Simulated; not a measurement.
Born–Oppenheimer molecular dynamics of BH3O (5 atoms, charge 0, multiplicity 1). It starts at the highest image of a converged band. Of that band: Neighbouring images differ by up to 1.7 eV, so the band resolves the path poorly. A vibrational analysis at the climbing image gives one clearly imaginary mode, 1677i cm⁻¹: a first-order saddle point.

Level of theory: UKS PBE-D4/6-31G* in the program.

| Item | Value |
| --- | --- |
| ensemble | NVE (velocity Verlet) |
| time step | 0.5 fs |
| steps asked | 200 |
| starting velocities drawn for | 300 K |
| seed | 11159 |

Frames 0.5 fs apart, positions in Å, forces in eV/Å.

Velocities at 20.0 fs (Å/ps):

```
B -4.89 -12.96 -13.09
H 25.24 41.89 87.79
O 0.47 5.37 -5.03
H 27.71 24.88 82.50
H -8.01 -13.04 49.97
```

```xyz
5
Properties=species:S:1:pos:R:3:forces:R:3 time_fs=20.0 energy_less_start_eV=-1.231 T=3473
B 0.003 0.158 -0.393 0.39 0.98 -1.08
H 0.284 0.183 1.590 -0.11 -0.62 0.22
O -0.466 -0.914 -0.736 -0.38 -0.63 -0.39
H 0.066 -0.443 1.173 0.30 0.58 1.11
H 0.482 1.259 -0.443 -0.20 -0.32 0.14
5
Properties=species:S:1:pos:R:3:forces:R:3 time_fs=20.5 energy_less_start_eV=-1.284 T=3608
B 0.001 0.151 -0.399 0.69 1.68 -0.78
H 0.297 0.203 1.634 -0.18 -0.82 0.06
O -0.465 -0.911 -0.739 -0.65 -1.30 -0.53
H 0.080 -0.430 1.215 0.34 0.74 1.17
H 0.477 1.252 -0.418 -0.19 -0.30 0.08
5
Properties=species:S:1:pos:R:3:forces:R:3 time_fs=21.0 energy_less_start_eV=-1.328 T=3723
B -0.002 0.145 -0.406 0.98 2.37 -0.48
H 0.309 0.222 1.678 -0.22 -0.91 -0.03
O -0.465 -0.909 -0.741 -0.93 -1.99 -0.69
H 0.095 -0.415 1.261 0.35 0.80 1.16
H 0.473 1.244 -0.393 -0.17 -0.27 0.03
5
Properties=species:S:1:pos:R:3:forces:R:3 time_fs=21.5 energy_less_start_eV=-1.368 T=3826
B -0.004 0.140 -0.413 1.25 3.01 -0.19
H 0.321 0.238 1.722 -0.21 -0.88 -0.04
O -0.465 -0.907 -0.744 -1.21 -2.65 -0.84
H 0.111 -0.398 1.309 0.31 0.74 1.08
H 0.468 1.236 -0.367 -0.15 -0.23 -0.02
5
Properties=species:S:1:pos:R:3:forces:R:3 time_fs=22.0 energy_less_start_eV=-1.404 T=3919
B -0.005 0.135 -0.420 1.48 3.56 0.08
H 0.332 0.252 1.766 -0.16 -0.72 0.03
O -0.466 -0.905 -0.747 -1.46 -3.24 -0.98
H 0.128 -0.379 1.360 0.25 0.57 0.93
H 0.462 1.227 -0.342 -0.11 -0.17 -0.05
5
Properties=species:S:1:pos:R:3:forces:R:3 time_fs=22.5 energy_less_start_eV=-1.436 T=4002
B -0.007 0.131 -0.427 1.67 4.00 0.31
H 0.342 0.264 1.811 -0.07 -0.44 0.17
O -0.466 -0.904 -0.750 -1.67 -3.75 -1.11
H 0.145 -0.359 1.413 0.15 0.29 0.70
H 0.457 1.218 -0.316 -0.07 -0.10 -0.08
5
Properties=species:S:1:pos:R:3:forces:R:3 time_fs=23.0 energy_less_start_eV=-1.463 T=4071
B -0.008 0.128 -0.434 1.79 4.29 0.51
H 0.353 0.275 1.855 0.04 -0.07 0.37
O -0.467 -0.903 -0.753 -1.83 -4.12 -1.20
H 0.162 -0.339 1.467 0.02 -0.09 0.42
H 0.451 1.209 -0.291 -0.03 -0.01 -0.10
5
Properties=species:S:1:pos:R:3:forces:R:3 time_fs=23.5 energy_less_start_eV=-1.484 T=4125
B -0.009 0.126 -0.441 1.84 4.40 0.65
H 0.363 0.286 1.901 0.17 0.37 0.60
O -0.468 -0.903 -0.756 -1.91 -4.34 -1.26
H 0.180 -0.318 1.523 -0.11 -0.52 0.11
H 0.445 1.199 -0.267 0.02 0.09 -0.11
5
Properties=species:S:1:pos:R:3:forces:R:3 time_fs=24.0 energy_less_start_eV=-1.503 T=4175
B -0.009 0.124 -0.447 1.81 4.34 0.74
H 0.374 0.298 1.948 0.28 0.77 0.80
O -0.469 -0.904 -0.760 -1.93 -4.39 -1.27
H 0.197 -0.299 1.579 -0.23 -0.91 -0.17
H 0.439 1.190 -0.242 0.08 0.19 -0.11
5
Properties=species:S:1:pos:R:3:forces:R:3 time_fs=24.5 energy_less_start_eV=-1.526 T=4237
B -0.009 0.124 -0.454 1.70 4.09 0.78
H 0.386 0.312 1.997 0.34 1.03 0.92
O -0.470 -0.905 -0.764 -1.87 -4.26 -1.24
H 0.214 -0.282 1.635 -0.30 -1.16 -0.36
H 0.433 1.181 -0.218 0.13 0.30 -0.10
5
Properties=species:S:1:pos:R:3:forces:R:3 time_fs=25.0 energy_less_start_eV=-1.560 T=4324
B -0.008 0.125 -0.460 1.52 3.69 0.77
H 0.398 0.328 2.048 0.34 1.08 0.91
O -0.472 -0.907 -0.767 -1.73 -3.96 -1.17
H 0.230 -0.268 1.689 -0.31 -1.20 -0.41
H 0.428 1.173 -0.194 0.18 0.39 -0.10
5
Properties=species:S:1:pos:R:3:forces:R:3 time_fs=25.5 energy_less_start_eV=-1.603 T=4435
B -0.007 0.127 -0.466 1.29 3.17 0.72
H 0.411 0.347 2.101 0.28 0.90 0.76
O -0.474 -0.909 -0.772 -1.53 -3.52 -1.06
H 0.245 -0.256 1.743 -0.25 -1.00 -0.32
H 0.423 1.166 -0.170 0.22 0.47 -0.09
```

Of the whole run (100 fs, mean temperature of the second half 4556 K): The conserved energy stayed within 0.26 meV per atom of its start (net change -0.09 meV per atom), so the integration is sound. The system heated up, since it started high on the potential surface and ran downhill. A run of 0.1 ps of so small a system gives no equilibrium averages. The orbitals stay closed-shell, which can raise the energy where a bond breaks towards radicals; this wasn't checked here.

The run took 3.8 min on 1 CPU thread of a shared host.
